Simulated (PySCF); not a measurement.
Gas-phase reaction: SiF4 + CHF + C2H2 (acetylene) = CH3SiF3 + 2 CF

Energies from PySCF, thermal terms from the rigid-rotor harmonic-oscillator model, ideal gas at 1 bar. † marks an energy on the PBE0/def2-TZVP geometry and frequencies; other levels use their own. MP2 and CCSD(T) freeze the core. 6-31G* has spherical d functions here. Open shells (unrestricted): CF (multiplicity 2, electronic degeneracy 4); the rest are closed-shell singlets. Spin-orbit splitting is ignored; it lowers the true energy and changes the entropy of CF. B3LYP is the form with VWN-RPA correlation. CHF: computed as isolated molecules; such fragments, hydroxides, amides, oligomers or adducts are transient or little studied in the gas. MP2 isn't extrapolated to the basis-set limit; its ΔH°(298 K) is 423.3 kJ in def2-SVP and 462.0 kJ in def2-TZVPP. CCSD(T) isn't extrapolated to the basis-set limit; its ΔH°(298 K) is 393.6 kJ in def2-SVP and 426.2 kJ in def2-TZVPP. The harmonic model lacks anharmonicity and excited electronic states, which grow with temperature; levels with a mode under 35 cm⁻¹ are left out. Internal rotation in CH3SiF3 is treated as a harmonic vibration of one conformer, which makes the entropy rough.

```csv
level,"ΔE electronic, kJ","ΔH°(298 K), kJ","ΔS°(298 K), J/K","ΔG°(800 K), kJ"
B3LYP/6-31G*,367,370,33,345
CCSD(T)/def2-SVP†,392,394,34,366
M06-2X/def2-TZVP†,435,436,34,409
MP2/def2-TZVPP†,461,462,34,435
r2SCAN/def2-TZVP†,395,396,34,369
```
ΔH° is lowest at B3LYP/6-31G* and highest at MP2/def2-TZVPP†. No reference value is set beside these.
